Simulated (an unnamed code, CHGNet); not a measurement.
Lattice parameter a of chalcopyrite ZnSnP2 at several levels of theory

No measured value is used here.

```tsv
level (code)	value (Å)
CHGNet 0.3.0 (CHGNet)	5.679
LDA (unnamed code)	5.571
PBE (unnamed code)	…
RPBE (unnamed code)	…
PBE-D3(BJ) (unnamed code)	5.630
PBE-D4 (unnamed code)	5.630
PBEsol-D3(BJ) (unnamed code)	…
rVV10 (unnamed code)	…
r²SCAN (unnamed code)	5.650
r²SCAN-D4 (unnamed code)	5.629
r²SCAN+rVV10 (unnamed code)	5.630
HSE06 (unnamed code)	5.668
```

Question: Fill in the missing entries.

Answer: 
- PBE (unnamed code), value (Å): 5.702
- RPBE (unnamed code), value (Å): 5.761
- PBEsol-D3(BJ) (unnamed code), value (Å): 5.566
- rVV10 (unnamed code), value (Å): 5.723

CHGNet 0.3.0, LDA, PBE, RPBE, PBE-D3(BJ), PBE-D4, PBEsol-D3(BJ), rVV10, r²SCAN, r²SCAN-D4, r²SCAN+rVV10, HSE06: the relaxation could not lower the start's symmetry, so the cell can be a saddle point above a distorted one. Cutoffs and k meshes differ between the levels. The unnamed code's density-functional and Hartree–Fock values are scalar-relativistic unless marked +SOC, with PAW data made under PBE.

Machine-learned potentials (CHGNet 0.3.0) are trained on DFT data, which may include these solids.
